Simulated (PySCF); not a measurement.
# AlH2ClF− (SMILES [F][AlH2-][Cl]) at 6 levels

We compute a comparison of 6 runs (B2PLYP/STO-6G, B3LYP/STO-6G, wB97X-V/STO-6G, CCSDT(Q)/STO-6G, NEVPT2(2,2)/STO-6G, CCSD(T)/STO-6G) of AlH2ClF−. 

The calculation is run with PySCF 2.14.0.

6 further runs of the same task are left out: 6 set aside as unsound or not needed.

## 1. The system as given

AlH2ClF− has 5 atoms, charge -1, and is taken as a singlet. As SMILES, `[F][AlH2-][Cl]`. The Al2–H4 distance was set to 2.377 Å, away from the relaxed value. At this shape a bond of the SMILES string is far longer than usual.

Bond lengths: F1–Al2 1.693 Å, Al2–Cl3 2.112 Å, Al2–H5 1.585 Å. Angles: F1–Al2–Cl3 110.6°, F1–Al2–H5 109.3°, Cl3–Al2–H5 107.2°.

## 2. A single-point energy at B2PLYP/STO-6G (run 1)

job.py reads:

```python
from pyscf import gto, dft, mp

molecule = gto.M(
    atom='''
F   -0.870415   0.506225   1.837030
Al   0.235915   0.454375   0.555940
Cl   1.976735  -0.600875   1.119650
H   -0.732650  -0.721820  -1.269020
H    0.681835   1.930365   0.189690
''',
    charge=-1,
    basis='sto-6g',
    max_memory=1860,
    spin=0,
    verbose=4,
)

mf = dft.RKS(molecule, xc='0.53*HF + 0.47*B88, 0.73*LYP')
mf.conv_tol = 1e-10
mf.grids.level = 5
mf.kernel()
if not mf.converged:
    mf = mf.newton().run(mf.mo_coeff, mf.mo_occ)

pt = mp.MP2(mf, frozen=11).run()
e_final = mf.e_tot + 0.27 * pt.e_corr
print('PT2 part  %.8f' % (0.27 * pt.e_corr))
print('E = %.10f Eh' % e_final)
```

Launch:

```sh
$ OMP_NUM_THREADS=1 python job.py
```

The log of the run:

```text
PySCF version 2.14.0

[... 73 lines left out ...]
converged SCF energy = -800.113281103207
[... 1 line left out ...]
******** <class 'pyscf.mp.mp2.RMP2'> ********
nocc = 10, nmo = 14
frozen orbitals 11
E(RMP2) = -800.197385707294  E_corr = -0.084104604086683
E(SCS-RMP2) = -800.206663642568  E_corr = -0.0933825393606926
E_corr(same-spin) = -0.00870344485768495
E_corr(oppo-spin) = -0.075401159228998
PT2 part  -0.02270824
E = -800.1359893463 Eh
```

Wall time 4.8 s (1 thread of Arm Neoverse V1, shared host); peak memory 0.22 GiB.

## 3. A single-point energy at B3LYP/STO-6G (run 2)

calc.py reads:

```python
from pyscf import gto, dft

system = gto.M(
    atom='''
F     -0.870415     0.506225     1.837030
Al     0.235915     0.454375     0.555940
Cl     1.976735    -0.600875     1.119650
H     -0.732650    -0.721820    -1.269020
H      0.681835     1.930365     0.189690
''',
    verbose=3,
    basis='sto-6g',
    max_memory=1860,
    charge=-1,
)

mf = dft.RKS(system, xc='b3lyp')
mf.grids.level = 5
mf.conv_tol = 1e-10
mf.kernel()
if not mf.converged:
    mf = mf.newton().run(mf.mo_coeff, mf.mo_occ)

e_tot = mf.e_tot
print('Final energy', e_tot)
```

Launch:

```sh
$ OMP_NUM_THREADS=1 python calc.py
```

The log of the run:

```text
converged SCF energy = -800.574197072472
Final energy -800.5741970724719
```

Wall time 5.1 s (1 thread of Arm Neoverse V1, shared host); peak memory 0.22 GiB.

Runs 3 to 5 aren't shown in full; the table further down has their settings and results.

## 4. The energy at CCSD(T)/STO-6G (run 6)

geometry.xyz reads:

```xyz
5

F     -0.870415     0.506225     1.837030
Al     0.235915     0.454375     0.555940
Cl     1.976735    -0.600875     1.119650
H     -0.732650    -0.721820    -1.269020
H      0.681835     1.930365     0.189690
```

input.py reads:

```python
from pyscf import gto, scf, cc

mol = gto.M(
    atom='geometry.xyz',
    charge=-1,
    basis='sto-6g',
    max_memory=1860,
    verbose=3,
    spin=0,
)

myscf = scf.RHF(mol)
myscf.conv_tol = 1e-10
myscf.kernel()
if not myscf.converged:
    myscf = myscf.newton().run(myscf.mo_coeff, myscf.mo_occ)

mycc = cc.CCSD(myscf, frozen=11)
mycc.kernel()
e_t = mycc.ccsd_t()
energy = mycc.e_tot + e_t
print('E(%s) = %.9f' % ('CCSD(T)', energy))
```

Launch:

```sh
$ OMP_NUM_THREADS=1 python input.py
```

The log of the run:

```text
converged SCF energy = -798.999826637708
E(CCSD) = -799.077114110484  E_corr = -0.07728747277599016
CCSD(T) correction = -0.00230267834187509
E(CCSD(T)) = -799.079416789
```

Wall time 1.2 s (1 thread of Arm Neoverse V1, shared host); peak memory 0.1 GiB.

## 5. The series

| run | level | frozen core orbitals | nlc grid | energy (Eh) | HOMO energy (eV) | LUMO energy (eV) | HOMO–LUMO gap (eV) | wall time |
| --- | --- | --- | --- | --- | --- | --- | --- | --- |
| 1 | B2PLYP/STO-6G | 11 | – | -800.135989 | 2.19 | 11.75 | 9.55 | 4.8 s |
| 2 | B3LYP/STO-6G | – | – | -800.574197 | 3.51 | 10.21 | 6.70 | 5.1 s |
| 3 | wB97X-V/STO-6G | – | 1 | -800.450379 | 1.06 | 12.78 | 11.72 | 29 s |
| 4 | CCSDT(Q)/STO-6G | 11 | – | -799.079721 | 0.41 | 14.11 | 13.71 | 4.2 s |
| 5 | NEVPT2(2,2)/STO-6G | – | – | -799.075051 | 0.41 | 14.11 | 13.71 | 1.4 s |
| 6 | CCSD(T)/STO-6G | 11 | – | -799.079417 | 0.41 | 14.11 | 13.71 | 1.2 s |

## 6. What came out

| quantity | value |
| --- | --- |
| run 6: total energy | -799.07942 Eh |
| run 6: HOMO energy (Hartree–Fock orbitals) | 0.41 eV |
| run 6: LUMO energy (Hartree–Fock orbitals) | 14.11 eV |
| run 6: HOMO–LUMO gap (to an unbound level, set by the basis) | 13.71 eV |
| run 6: correlation energy (11 core orbitals frozen) | -79.6 mEh |
| run 6: (T) correction | -2.30 mEh |
| run 6: T1 diagnostic | 0.018 |

What this shows: Over runs 1, 2, 3 the HOMO–LUMO gap runs from 6.70 eV (B3LYP/STO-6G) to 11.72 eV (wB97X-V/STO-6G). The empty levels of an anion lie above zero and hang on the basis. Totals of different functionals can't be ranked against each other. In runs 1, 2, 3, 4, 5, 6 the HOMO lies above zero, so the outermost electron may be held by the basis alone. In runs 1, 2, 3, 4, 5, 6 the basis is minimal, so the values are rough. All runs together took 46 s, the longest 29 s.
